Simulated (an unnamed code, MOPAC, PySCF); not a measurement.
Quantity: isomer energy relative to the lowest isomer of its set, in kcal/mol, for 18 gas-phase cases. Each level is set beside frozen-core CCSD(T)/cc-pVTZ (unnamed code) at the same geometry; that level has limits of its own, so these are differences and not errors against nature. The cases were drawn at random from main-group species without core potentials whose T1 diagnostic is under 0.02 (0.04 for open shells) and whose DFT solution showed no instability where it was tested. HF, MP2 and DFT values come from PySCF or the unnamed code, semi-empirical ones (differences of heats of formation) from MOPAC.

| case | reference level | PBE-D3(BJ)/def2-TZVP |
|---|---|---|
| `SC(S)S` against `CSSS` (C–S–S–S torsion 83°, S–S–S–H torsion -91°) | 15.3 | 22.2 |
| `B=C(C)C` against `B/C=C/C` | 22.3 | 20.8 |
| `N=C=[OH+]` against `[NH2+]=C=O` | 17.2 | 17.8 |
| `[SiH2]=C[SiH]=[SiH2]` (Si–C–Si–Si torsion 48°) against `C1=[SiH][SiH2][SiH2]1` | 34.1 | 33.1 |
| `OCCO` against `CC(O)O` (O–C–O–H torsion 65°, O–C–O–H torsion 56°) | 11.6 | 11.1 |
| `[H]/B=C/N=C` against `C=CB=N` | 66.5 | 62.7 |
| `[H]/B=C/CC` against `B/C=C/C` | 22.3 | 21.4 |
| `[C-]#[N+]C=O` against `N#CC=O` | 13.0 | 13.1 |
| `C=[SiH]N=[SiH2]` (C–Si–N–Si torsion 32°) against `C1=N[SiH2][SiH2]1` | 9.61 | 8.13 |
| `BC#CN` against `C=CB=N` | 43.0 | 37.6 |
| `BCNB` against `BNBC` (B–N–B–C torsion 180°) | 44.2 | 42.2 |
| `[C-]#[N+]CC=C` against `C=CCC#N` | 22.6 | 23.3 |
| `CCCCl` (C–C–C–Cl torsion 180°) against `CC(C)Cl` | 2.76 | 2.67 |
| `C1CCC1` against `C=C(C)C` | 8.61 | 7.80 |
| `[SiH2]=C=[SiH][SiH3]` against `C1=[SiH][SiH2][SiH2]1` | 40.6 | 41.2 |
| `C=CCC` (C–C–C–C torsion 120°) against `C=C(C)C` | 3.49 | 4.11 |
| `B1=CB1` against `B=C=B` | 20.0 | 21.1 |
| `CB=C=N` against `C=CB=N` | 59.6 | 54.4 |

| level | cases | mean signed difference | mean absolute difference | largest |
|---|---|---|---|---|
| B3LYP-D3(BJ)/def2-TZVP | 4 | -1.91 | 1.93 | -5.35 |
| CAM-B3LYP-D3(BJ)/def2-TZVP | 5 | -0.43 | 0.99 | -2.94 |
| PBE-D3(BJ)/def2-TZVP | 18 | -0.68 | 1.84 | +6.87 |
| TPSSh-D3(BJ)/def2-TZVP | 6 | -1.99 | 3.20 | -6.26 |
| ωB97X-D3(BJ)/def2-TZVP | 6 | +2.43 | 2.91 | +6.50 |
| frozen-core MP2/cc-pVTZ | 18 | +0.78 | 1.41 | -3.40 |
| B3LYP/3-21G | 12 | +0.54 | 4.36 | +15.3 |
| B3LYP/6-311+G** | 12 | -0.56 | 1.98 | +7.15 |
| B3LYP/6-31G* | 12 | -0.08 | 3.09 | +6.82 |
| BP86/6-31G* | 12 | -0.79 | 3.35 | -7.96 |
| M06-2X/6-31G* | 12 | -1.00 | 1.80 | -5.35 |
| PBE/6-31G* | 12 | -0.78 | 3.42 | -7.88 |
| SVWN5/6-31G* | 12 | -1.42 | 2.77 | -7.53 |
| frozen-core MP2/6-31G* | 12 | +1.42 | 1.95 | +3.98 |
| HF/3-21G | 12 | +0.69 | 7.06 | +23.2 |
| HF/6-31G* | 12 | +0.74 | 4.30 | +10.4 |
| HF/STO-3G | 12 | +7.68 | 8.65 | +66.6 |
| HF/cc-pVTZ | 18 | +0.51 | 2.97 | +10.5 |
| AM1 | 12 | +3.22 | 8.26 | -30.0 |
| PM3 | 12 | +3.68 | 8.02 | +21.3 |
| PM6 | 12 | +1.09 | 4.23 | +17.2 |
| PM7 | 12 | -1.45 | 8.03 | +23.7 |

PBE-D3(BJ)/def2-TZVP lies farthest off for `SC(S)S` against `CSSS` (C–S–S–S torsion 83°, S–S–S–H torsion -91°) (+6.87 kcal/mol); `BC#CN` against `C=CB=N` (-5.35 kcal/mol); `CB=C=N` against `C=CB=N` (-5.21 kcal/mol). It lies closest for `CCCCl` (C–C–C–Cl torsion 180°) against `CC(C)Cl` (-0.09 kcal/mol); `[C-]#[N+]C=O` against `N#CC=O` (+0.13 kcal/mol); `OCCO` against `CC(O)O` (O–C–O–H torsion 65°, O–C–O–H torsion 56°) (-0.48 kcal/mol).
